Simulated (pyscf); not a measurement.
# Four-centre exchange: O=Ga–OH (SMILES [O]=[Ga][OH]) + H₂O (SMILES O) -> O=Ga–OH (SMILES [O]=[Ga][OH]) + H₂O (SMILES O)

Gas phase, singlet surface, charge 0. Bonds broken: Ga2–O5, O3–H4. Bonds formed: Ga2–O3, H4–O5. Single points on ωB97X-D3(BJ)/def2-SVP structures (PySCF, gas phase). MP2 and CC: frozen core, UHF for open shells. ΔMP2 is the change of the MP2 total energy from the triple- to the quadruple-zeta basis.

Transition state (Å):

```xyz
7

O     -0.1225    -0.7159     2.4360
Ga    -0.5278    -0.3749     0.8667
O     -2.0016    -0.0570    -0.3432
H     -1.0268     0.0434    -1.0650
O      0.1757    -0.0468    -0.9040
H     -2.6572     0.6415    -0.2330
H      0.7349    -0.6621    -1.3925
```

One imaginary mode, 1068i cm⁻¹; descent along it reached the two sides named, in the forms told below.

| bond | change | reactant side (Å) | saddle | product side |
|---|---|---|---|---|
| Ga2–O5 | breaks | 1.777 | 1.933 | 2.119 |
| O3–H4 | breaks | 0.967 | 1.217 | 2.7 |
| Ga2–O3 | forms | 2.118 | 1.933 | 1.777 |
| H4–O5 | forms | 2.7 | 1.217 | 0.967 |

Electronic energies relative to the separated reactants (kcal/mol):

```tsv
level	barrier	reaction energy	reverse barrier
ωB97X-D3(BJ)/def2-TZVP	-2.8	0.0	-2.8
PBE/def2-TZVP	-3.7	0.0	-3.7
r²SCAN/def2-TZVP	-5.3	0.0	-5.3
B3LYP-D3(BJ)/def2-TZVP	-1.9	0.0	-1.9
PBE0-D3(BJ)/def2-TZVP	-4.3	0.0	-4.3
M06-2X/def2-TZVP	-7.0	0.0	-7.0
ωB97M-D3(BJ)/def2-TZVP	-2.2	0.0	-2.2
HF/def2-TZVP	6.0	0.0	6.0
MP2/def2-QZVPP	-1.1	0.0	-1.1
CCSD/def2-TZVPP	-0.1	0.0	-0.1
CCSD(T)/def2-TZVPP	-1.4	0.0	-1.4
CCSD(T)/def2-TZVPP + ΔMP2(QZVPP)	-0.7	0.0	-0.7
```

With CCSD(T)/def2-TZVPP + ΔMP2(QZVPP) energies and thermal terms (ideal gas, 1 atm, RRHO with modes under 100 cm⁻¹ raised to 100, one conformer, R ln 2 for chiral ones without a mode under 150 cm⁻¹), in kcal/mol:

```csv
T (K),ΔH‡,ΔG‡,ΔH,ΔG
298,-1.9,8.8,0.0,0.0
600,-1.8,19.6,0.0,0.0
900,-1.2,30.2,0.0,0.0
1200,-0.4,40.5,0.0,0.0
```

On the reactant side the descent ends in an adduct with a Ga–O contact, 18.3 kcal/mol under the separated species and 15.5 kcal/mol under the saddle at ωB97X-D3(BJ)/def2-TZVP. On the product side the descent ends in an adduct with a Ga–O contact, 18.3 kcal/mol under the separated species and 15.5 kcal/mol under the saddle at ωB97X-D3(BJ)/def2-TZVP. At ωB97X-D3(BJ)/def2-TZVP, PBE, r²SCAN, B3LYP-D3(BJ), PBE0-D3(BJ), M06-2X, ωB97M-D3(BJ)/def2-TZVP, MP2, CCSD(T), CCSD(T) the saddle lies under the separated reactants, which points to a path from their complex (located at ωB97X-D3(BJ) alone). At ωB97X-D3(BJ)/def2-TZVP, PBE, r²SCAN, B3LYP-D3(BJ), PBE0-D3(BJ), M06-2X, ωB97M-D3(BJ)/def2-TZVP, MP2, CCSD(T), CCSD(T) the saddle lies under the separated products, which points to a path from their complex (located at ωB97X-D3(BJ) alone). What is counted as formed (Ga–O) is already present as a longer contact in the reactant adduct; forming that adduct is a step of its own. What is counted as broken (Ga–O) persists as a longer contact in the product adduct; parting that adduct is a step of its own. The same reactants have a lower exit, to HO–Ga(OH)–OH (barrier -15.1 kcal/mol at ωB97M-D3(BJ)/def2-TZVP, against -2.2 kcal/mol here). One saddle was located; it need not be the lowest between these sides. The CCSD(T) − MP2 part came from the unnamed code, without density fitting, on the same reference. The frozen core leaves the outer d or s,p core shells of the metals and heavy elements correlated in the MP2 and CC values, and def2-TZVPP describes them poorly, which can shift differences by a few kcal/mol. Elements up to Kr have no core potential and no relativistic terms here.
